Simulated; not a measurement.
Subject: the cohesive energy of Ni (fcc, Fm-3m) (energy to part it into free atoms). Reaction: Ni (fcc) → Ni (atom). The value is per atom of the solid.

Ni (fcc, Fm-3m), 1 atom in the cell; spin state with PBE: net moment 0.6 μB a cell, k-point mesh 30×30×30 on the run's own vectors.
```
Ni
1.0
    0.00000     1.76047     1.76047
    1.76047     0.00000     1.76047
    1.76047     1.76047     0.00000
Ni
1
Cartesian
  0.00000   0.00000   0.00000
```

An isolated Ni atom (triplet) in a box of 11 × 11 × 12 Å.

Computed with an electronic-structure code (plane waves, PAW), its PAW set soft_1, cutoff 420 eV. The structures are at rest with PBE. Neutral cells; Fermi-Dirac smearing of at most 0.10 eV in the solids, energies taken to zero width. A dispersion term (D3(BJ), or D4 for r2SCAN) was computed beside these levels and is taken off wherever the name lacks it. Space groups of crystals are read within 0.01 Å. Nuclei at rest; no vibrational terms. Spin states are those reached from the starting moments, not proven ground states.

### Question
What is the computed value (PBE)?

### Answer
4.75 eV/atom, for Ni (fcc) → Ni (atom).

The program is a first-principles code.
